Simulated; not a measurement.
Input (X2C-CCSD(T)/cc-pVTZ-DK):

Input:
```yaml
crystal:
  periodic: [false, false, false]
  atoms:
    - {symbol: O, position_ang: [-0.00000000, -0.00000000, -0.10780208]}
    - {symbol: H, position_ang: [0.00000000, 0.00000000, 0.86241660]}
basis:
  gaussian:
    orbitals: cc-pVTZ-DK
total_charge: -1
magnetization: {spin_polarized: false}
correlation: {method: ccsd_t, electrons: outside_noble_gas}
```

Output:

```
WARN dft: RAYON_NUM_THREADS=1 ignored (pool sized by the plan → 1); use --threads N
Functional definition: HF
integrals: 0.01 GiB planned
261 factors; integrals over basis functions are off by at most 8.8e-4 eV
mean field: 0.06 GiB planned
mean field evaluation 1: about -2052.1984 eV, gradient 1.6e1 eV
mean field evaluation 2: about -2052.2037 eV, gradient 1.6e1 eV
mean field evaluation 4: about -2052.6641 eV, gradient 1.6e0 eV
mean field evaluation 8: about -2052.6701 eV, gradient 2.7e-5 eV
mean field evaluation 16: about -2052.6695 eV, gradient 4.4e-1 eV
mean field -2052.67007751 eV, -75.4342339988 hartree, gradient 2.7e-6 eV, S^2 0.000000; 0 other end points of the search recorded, 0 dependent functions left out
1 core orbitals not correlated
reference -2052.67007751 eV, -75.4342339988 hartree; 4, 4 occupied and 39, 39 virtual orbitals, 261 factors
second order -7.21386257 eV of doubles, -0.00000000 eV of singles
coupled cluster: 0.06 GiB planned
cycle   1  -7.11256873 eV  change    1.0e-1 eV  update   4.1e-2
cycle   2  -7.25293528 eV  change   -1.4e-1 eV  update   1.1e-2
cycle   3  -7.27668016 eV  change   -2.4e-2 eV  update   4.4e-3
cycle   4  -7.27654958 eV  change    1.3e-4 eV  update   8.0e-4
cycle   5  -7.27706204 eV  change   -5.1e-4 eV  update   2.0e-4
cycle   6  -7.27708419 eV  change   -2.2e-5 eV  update   4.5e-5
cycle   7  -7.27710266 eV  change   -1.8e-5 eV  update   1.1e-5
cycle   8  -7.27710399 eV  change   -1.3e-6 eV  update   3.7e-6
perturbative correction -0.21303618 eV, -0.0078289353 hartree
Total energy: -2060.16021768 eV, -75.7094915731 hartree
Relativity: scalar
```
